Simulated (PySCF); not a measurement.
**[BClH2]− (SMILES [BH2-]Cl): RPA/STO-3G**

Aim: the vertical doublet–quartet gap of [BClH2]− at RPA/STO-3G, from 2 runs. 

Program for the calculation: PySCF 2.14.0.

## Step 1: The structure to begin with

[BClH2]− has 4 atoms, charge -1, and is taken as a doublet. As SMILES, `[BH2-]Cl`. The shape comes from GFN2-xTB, which is rough for such elements, and wasn't checked as a minimum.

Bond lengths: B1–Cl2 1.923 Å, B1–H3 1.212 Å, B1–H4 1.212 Å. Angles: Cl2–B1–H3 107.8°, Cl2–B1–H4 107.8°, H3–B1–H4 115.8°.

## Step 2: A single-point energy at RPA/STO-3G

Contents of input.py:

```python
from pyscf import gto
from pyscf.gw.urpa import URPA

mol = gto.M(
    atom='''
B     -0.137459    -0.367212    -0.637348
Cl     2.627022     0.117843     1.671935
H     -1.821639    -1.422113     0.500078
H     -0.667943     1.671463    -1.534665
''',
    spin=1,
    charge=-1,
    basis='sto-3g',
    verbose=4,
    max_memory=1860,
    unit='bohr',
)

hf = mol.UHF()
hf.conv_tol = 1e-10
hf.kernel()
if not hf.converged:
    hf = hf.newton().run(hf.mo_coeff, hf.mo_occ)

rpa = URPA(hf, frozen=6)
rpa.kernel()
e_exx = hf.e_tot
e_final = e_exx + rpa.e_corr
print('E = %.10f Eh' % e_final)
```

Command:

```console
OMP_NUM_THREADS=1 python input.py
```

The log of the run:

```text
PySCF version 2.14.0

[INPUT] num. atoms = 4
[INPUT] num. electrons = 25
[INPUT] charge = -1
[INPUT] spin (= nelec alpha-beta = 2S) = 1
[INPUT] symmetry False subgroup None
[INPUT] Mole.unit = bohr
[INPUT] Symbol           X                Y                Z      unit          X                Y                Z       unit  Magmom
[INPUT]  1 B     -0.072740170236  -0.194320221976  -0.337270037025 AA   -0.137459000000  -0.367212000000  -0.637348000000 Bohr   0.0
[INPUT]  2 Cl     1.390160174985   0.062359830066   0.884749900140 AA    2.627022000000   0.117843000000   1.671935000000 Bohr   0.0
[INPUT]  3 H     -0.963969845323  -0.752549790953   0.264629881282 AA   -1.821639000000  -1.422113000000   0.500078000000 Bohr   0.0
[INPUT]  4 H     -0.353460213794   0.884500128496  -0.812109744397 AA   -0.667943000000   1.671463000000  -1.534665000000 Bohr   0.0

[... 68 lines left out ...]
converged SCF energy = -479.988499278505  <S^2> = 0.7551466  2S+1 = 2.00514
[... 1 line left out ...]
******** <class 'pyscf.gw.urpa.URPA'> ********
nocc = (np.int64(7), np.int64(6)), nmo = (10, 10)
frozen orbitals 6
mem_avail = 1734.74  mem_blk = 0.00  auxlen = 138

******** <class 'pyscf.df.df.DF'> ********
auxbasis = auxmol.basis = {'H': 'def2-svp-ri', 'B': 'def2-svp-ri', 'Cl': 'def2-svp-ri'}
Lowest orbital energy difference: ( 7.0560e-01,  7.1473e-01)
E(URPA) = -479.849764701497  E_corr = -0.0498188704401162  E_hf = -479.799945831057
E = -480.0383181489 Eh
```

Run time: 0.64 s. Hardware: 1 thread of Arm Neoverse V2, shared host; peak memory 0.12 GiB.

## Step 3: The quartet at the same level

Contents of calc.py:

```python
from pyscf import gto
from pyscf.gw.urpa import URPA

system = gto.M(
    atom='''
B       -0.072740      -0.194320      -0.337270
Cl       1.390160       0.062360       0.884750
H       -0.963970      -0.752550       0.264630
H       -0.353460       0.884500      -0.812110
''',
    basis='sto-3g',
    verbose=4,
    charge=-1,
    max_memory=1860,
    spin=3,
)

mf = system.UHF()
mf.conv_tol = 1e-10
mf.kernel()
if not mf.converged:
    mf = mf.newton().run(mf.mo_coeff, mf.mo_occ)

rpa = URPA(mf, frozen=6)
rpa.kernel()
e_exx = mf.e_tot
e_tot = e_exx + rpa.e_corr
print('E(%s) = %.9f' % ('RPA', e_tot))
```

Command:

```console
OMP_NUM_THREADS=1 python calc.py
```

The log of the run:

```text
PySCF version 2.14.0

[INPUT] num. atoms = 4
[INPUT] num. electrons = 25
[INPUT] charge = -1
[INPUT] spin (= nelec alpha-beta = 2S) = 3
[INPUT] symmetry False subgroup None
[INPUT] Mole.unit = angstrom
[INPUT] Symbol           X                Y                Z      unit          X                Y                Z       unit  Magmom
[INPUT]  1 B     -0.072740000000  -0.194320000000  -0.337270000000 AA   -0.137458678301  -0.367211580525  -0.637347930032 Bohr   0.0
[INPUT]  2 Cl     1.390160000000   0.062360000000   0.884750000000 AA    2.627021669325   0.117843321128   1.671935188709 Bohr   0.0
[INPUT]  3 H     -0.963970000000  -0.752550000000   0.264630000000 AA   -1.821639292297  -1.422113395041   0.500078224344 Bohr   0.0
[INPUT]  4 H     -0.353460000000   0.884500000000  -0.812110000000 AA   -0.667942595989   1.671462757178  -1.534665483021 Bohr   0.0

[... 27 lines left out ...]
[... the frontier-level lines of each cycle are left out ...]
[... 17 lines left out ...]
[... 17 lines left out ...]
[... 17 lines left out ...]
[... 17 lines left out ...]
[... 17 lines left out ...]
[... 17 lines left out ...]
[... 5 lines left out ...]

cycle= 20 E= -479.544538418006  delta_E= -1.13e-09  |g|= 1.54e-06  |ddm|= 0.000604


cycle= 21 E= -479.544538418063  delta_E= -5.76e-11  |g|= 4.64e-07  |ddm|= 0.000118


Extra cycle  E= -479.544538418064  delta_E= -1.14e-13  |g|= 2.53e-07  |ddm|= 1.23e-06
converged SCF energy = -479.544538418064  <S^2> = 3.7524761  2S+1 = 4.0012379

******** <class 'pyscf.gw.urpa.URPA'> ********
nocc = (np.int64(8), np.int64(5)), nmo = (10, 10)
frozen orbitals 6
mem_avail = 1734.97  mem_blk = 0.00  auxlen = 138

******** <class 'pyscf.df.df.DF'> ********
auxbasis = auxmol.basis = {'B': 'def2-svp-ri', 'H': 'def2-svp-ri', 'Cl': 'def2-svp-ri'}
Lowest orbital energy difference: ( 7.4305e-01,  3.0562e-01)
E(URPA) = -479.407619432865  E_corr = -0.0501770191764615  E_hf = -479.357442413688
E(RPA) = -479.594715437
```

It took 0.7 s on 1 thread of Arm Neoverse V2, shared host; peak memory 0.12 GiB.

## Step 4: Summary of results

At RPA/STO-3G, 6 core orbitals frozen:

| quantity | value |
| --- | --- |
| doublet: total energy | -480.03832 Eh |
| doublet: HOMO energy (Hartree–Fock orbitals) (highest over α and β) | 1.42 eV |
| doublet: LUMO energy (Hartree–Fock orbitals) (lowest over α and β) | 17.61 eV |
| doublet: RPA correlation energy (valence) | -49.8 mEh |
| doublet: ⟨S²⟩ | 0.755 |
| quartet: total energy | -479.59472 Eh |
| quartet: HOMO energy (Hartree–Fock orbitals) (highest over α and β) | 9.81 eV |
| quartet: RPA correlation energy (valence) | -50.2 mEh |
| quartet: ⟨S²⟩ | 3.752 |
| vertical energy of the quartet above the doublet | 12.071 eV |

In words: The quartet holds its last electron at positive energy: it is probably unbound, and the gap below is then set by the finite basis. At this shape the quartet lies 12.07 eV (278 kcal/mol) above the doublet. For an anion a state so high probably lies above electron detachment. The HOMO of this anion lies above zero, so its frontier levels hang on the basis. The HOMO (doublet) lies at positive energy, 1.42 eV: the electron is unbound at this level or held by a compact basis; values depend on the basis. Mulliken charges (quartet) of the mean-field density run from -0.44 on B1 to -0.13 on Cl2; they depend strongly on the basis. The HOMO (quartet) lies at positive energy, 9.81 eV: the electron is unbound at this level or held by a compact basis; values depend on the basis.
